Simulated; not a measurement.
Input (PBE/def2-TZVPD):

Input:
```yaml
crystal:
  periodic: [false, false, false]
  atoms:
    - {symbol: F, position_ang: [-1.12968485, -0.21998396, 0.01408414]}
    - {symbol: C, position_ang: [-0.02344835, 0.49606341, 0.02044072]}
    - {symbol: F, position_ang: [1.14531708, -0.11072499, -0.02771129]}
basis:
  gaussian:
    orbitals: def2-TZVPD
hamiltonian:
  xc: {name: PBE}
total_charge: -1
magnetization: {spin_polarized: true, initial_magnetization: 1}
```

End of the output:

```
integrals: 0.02 GiB planned
568 factors; their error is unknown
mean field: 0.32 GiB planned
mean field evaluation 1: about -6455.4674 eV, gradient 4.8e1 eV
mean field evaluation 2: about -6442.3376 eV, gradient 9.0e1 eV
mean field evaluation 4: about -6459.9654 eV, gradient 2.3e1 eV
mean field evaluation 8: about -6464.2133 eV, gradient 4.2e-2 eV
mean field evaluation 16: about -6464.2060 eV, gradient 4.5e-5 eV
mean field evaluation 32: about -6461.6891 eV, gradient 1.5e1 eV
mean field evaluation 64: about -6463.9846 eV, gradient 6.1e0 eV
mean field -6464.20599880 eV, -237.5551888596 hartree, gradient 1.6e-5 eV, S^2 0.757084; 9 other end points of the search recorded, 0 dependent functions left out
reference -6464.20602960 eV, -237.5551899915 hartree; 13, 12 occupied and 104, 105 virtual orbitals, 568 factors
Total energy: -6464.20602960 eV, -237.5551899915 hartree
```

This state (charge -1, doublet) is run at the relaxed geometry of the species with charge 0 and multiplicity 3.
